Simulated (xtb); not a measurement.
xtb input:

```bash
xtb mol.xyz --gfn 2 --sp --chrg 1 --uhf 1
```
mol.xyz:
```
2

Na    -0.00000000    -0.00000000    -1.52722632
Na     0.00000000     0.00000000     1.52722632
```

Problem. Which total energy does the run end on?

Solution. -0.09378 Eh (GFN2-xTB).
